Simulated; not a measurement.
Geometry optimisation, RKS BLYP/def2-SVP.

The input (input.yaml):

```yaml
crystal:
  periodic: [false, false, false]
  atoms:
    - { symbol: C, position_ang: [-1.1154, 1.4097, -0.129] }
    - { symbol: C, position_ang: [-0.3825, 0.1762, -0.3508] }
    - { symbol: O, position_ang: [0.9443, 0.3256, 0.0794] }
    - { symbol: C, position_ang: [1.1921, -0.911, 0.786] }
    - { symbol: S, position_ang: [1.9208, -2.2261, -0.2292] }
    - { symbol: S, position_ang: [-0.6679, -1.0551, 0.9015] }
    - { symbol: H, position_ang: [-2.203, 1.297, -0.3318] }
    - { symbol: H, position_ang: [-1.0195, 1.8637, 0.8704] }
    - { symbol: H, position_ang: [-0.8132, 2.2488, -0.7882] }
    - { symbol: H, position_ang: [-0.423, -0.1764, -1.3613] }
    - { symbol: H, position_ang: [1.6037, -0.7694, 1.774] }
    - { symbol: H, position_ang: [3.07164, -1.6682, -0.46749] }
basis:
  gaussian: { orbitals: def2-SVP }
hamiltonian:
  xc: blyp
relax:
  f_tol: 0.015
  max_steps: 40
```

Command:

```bash
$ dft run input.yaml --threads 2 --pin off --max-ram 3072MiB --backend cpu --events-out ev --progress --plain --runs-dir out
```

Task: Where does it end, and by what steps?

Result: The run converged. After 7 steps the energy has fallen by 0.713 eV; H12 moved furthest, 0.51 Å.

```json
{"step": "0", "energy less start (eV)": "0.0000", "largest force component (eV/Å)": "3.259", "accepted": "yes"}
{"step": "1", "energy less start (eV)": "-0.6106", "largest force component (eV/Å)": "1.159", "accepted": "yes"}
{"step": "2", "energy less start (eV)": "-0.6976", "largest force component (eV/Å)": "0.429", "accepted": "yes"}
{"step": "3", "energy less start (eV)": "-0.7088", "largest force component (eV/Å)": "0.191", "accepted": "yes"}
{"step": "4", "energy less start (eV)": "-0.7107", "largest force component (eV/Å)": "0.107", "accepted": "yes"}
{"step": "5", "energy less start (eV)": "-0.7128", "largest force component (eV/Å)": "0.042", "accepted": "yes"}
{"step": "6", "energy less start (eV)": "-0.7130", "largest force component (eV/Å)": "0.023", "accepted": "yes"}
{"step": "7", "energy less start (eV)": "-0.7131", "largest force component (eV/Å)": "0.011", "accepted": "yes"}
```

```xyz
12
Properties=species:S:1:pos:R:3
C -1.172 1.506 -0.075
C -0.444 0.213 -0.392
O 0.976 0.301 -0.147
C 1.157 -0.875 0.638
S 2.005 -2.303 -0.202
S -0.667 -1.224 0.822
H -2.263 1.385 -0.237
H -0.992 1.814 0.972
H -0.812 2.308 -0.754
H -0.651 -0.133 -1.429
H 1.694 -0.650 1.580
H 3.276 -1.827 -0.022
```

Time of the run: 25 s on 2 threads of Arm Neoverse V1, with other jobs on the host, peak memory 0.17 GiB.
